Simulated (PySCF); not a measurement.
Compound: C4H6Cl (doublet state).
Cartesian coordinates in Å at the GFN2-xTB level; atoms count from 1:
```
atom  x, y, z in Å
C1     1.990    0.125    0.818
C2     0.646    0.341    0.727
C3    -0.218   -0.441   -0.022
C4    -1.650   -0.165   -0.139
Cl5   -1.968    0.724   -1.716
H6     2.622    0.757    1.416
H7     2.460   -0.686    0.289
H8     0.217    1.167    1.281
H9     0.184   -1.249   -0.614
H10   -2.022    0.496    0.640
H11   -2.256   -1.066   -0.213
```

The hyperfine couplings belong to this conformer and change with its torsions.

Identity: `C=C[CH]CCl` [radical].

Computed, not measured: UKS B3LYP, pcH-1 on C Cl H, non-relativistic, mean-field spin-orbit, GIAO (PySCF). Isolated species at its GFN2-xTB geometry (one conformer only). The geometry wasn't refined by DFT: couplings that depend on bond lengths, twists or pyramidal angles can differ widely from those at the functional's own minimum. No stability test was run, so a lower SCF solution isn't excluded. ⟨S²⟩ is 0.776 where a pure state has 0.75.

(1) Give the principal g shifts and their parts.

(2) At 9.409 GHz, how far is the centre of the isotropic spectrum from where a free electron (g = 2.002319) resonates?

(3) Average each term over the three axes. Which is largest in size?

(4) In a frozen sample, at which fields do the three g values resonate at 9.5, 34, 94 and 263 GHz (hyperfine left aside), and which band first spreads them over more than twice a line width of 0.3 mT?

## Answers

(1) 
| Δg (ppm) | 1 | 2 | 3 |
| --- | --- | --- | --- |
| relativistic mass correction | -161 | -161 | -161 |
| gauge correction | 18 | 2 | 29 |
| orbital Zeeman/spin–orbit | -1026 | 120 | 1311 |
| total | -1168 | -39 | 1179 |

So g = 2.00115, 2.00228, 2.00350 and g_iso = 2.00231; the tensor is rhombic: the two nearest values differ by 48 % of g3 − g1. 

(2) B = hν/(g μB) with μB/h = 13.99624 MHz/mT gives 335.74 mT for the free electron and 335.74 mT at g_iso, the same within 0.01 mT.

(3) The mass correction -161, the orbital-Zeeman/spin–orbit term 135 and the gauge correction 16 ppm, for a total of -10 ppm. The mass correction is the largest in size. The mass correction is the same along every axis, so the anisotropy comes from the other two: their spans along these axes are 26 (gauge) and 2337 ppm (orbital Zeeman/spin–orbit).

(4) 
```csv
band,GHz,B(g3) mT,B(g2) mT,B(g1) mT,spread mT
X,9.5,338.78,338.99,339.18,0.40
Q,34.0,1212.49,1213.23,1213.91,1.42
W,94.0,3352.18,3354.22,3356.11,3.93
J,263.0,9378.97,9384.68,9389.97,11.00
```

The spread grows in proportion to the frequency. Q band is the first where it exceeds 0.6 mT.

The largest Mulliken spin populations are on C3 (+0.64), C1 (+0.64), C2 (-0.25) and Cl5 (+0.08). The angles at C3 add up to 359.8°, so it is planar; its axial dipolar tensor and the negative coupling of its proton fit spin in a p orbital normal to that plane.

The HOMO–LUMO gaps are 5.72 eV among the α and 5.18 eV among the β orbitals.

Cost: the PySCF run behind this (11 atoms in its input) took 55 s of wall time on one thread of Intel Xeon at 2.5 GHz, with a peak memory of 0.67 GiB. The host was shared, so the time is rough.
